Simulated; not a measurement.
A run for the program: R-CCSD(T)/aug-cc-pV(T+d)Z on NH3 (SMILES N). Files ending in .json are basis or fitting sets from the Basis Set Exchange.

Input:
```yaml
crystal:
  periodic: [false, false, false]
  atoms:
    - {symbol: N, position_ang: [0.01650301, 0.00067770, 0.62235179]}
    - {symbol: H, position_ang: [-0.30499019, -0.92669669, 0.36976459]}
    - {symbol: H, position_ang: [-0.77807602, 0.63016042, 0.63148065]}
    - {symbol: H, position_ang: [0.67795129, 0.32053403, -0.07512107]}
basis:
  gaussian:
    orbitals: aug-cc-pV_T+d_Z.json
magnetization: {spin_polarized: false}
correlation: {method: ccsd_t, electrons: outside_noble_gas}
scf: {lower_state_search: off}
```

The head of its log:

```
WARN dft: RAYON_NUM_THREADS=2 ignored (pool sized by the plan → 2); use --threads N
Functional definition: HF
these checks for a lower state are left out or cut short: stability, starts, cluster_reference, orbital_swaps, neighbouring_geometries, increment
integrals: 0.16 GiB planned
638 factors; integrals over basis functions are off by at most 7.3e-4 eV
mean field: 0.14 GiB planned
mean field evaluation 1: about -1527.8183 eV, gradient 3.2e1 eV
mean field evaluation 2: about -1527.8185 eV, gradient 3.2e1 eV
mean field evaluation 4: about -1529.8162 eV, gradient 1.6e0 eV
mean field evaluation 8: about -1529.8279 eV, gradient 6.9e-4 eV
mean field -1529.82785332 eV, -56.2201366550 hartree, gradient 7.5e-7 eV, S^2 0.000000; 0 other end points of the search recorded, 0 dependent functions left out
1 core orbitals not correlated
reference -1529.82785332 eV, -56.2201366550 hartree; 4, 4 occupied and 110, 110 virtual orbitals, 638 factors
```

Task: Predict the final total energy.

Result: -56.4803 hartree (reference determinant -56.2201, T1 diagnostic 0.008).
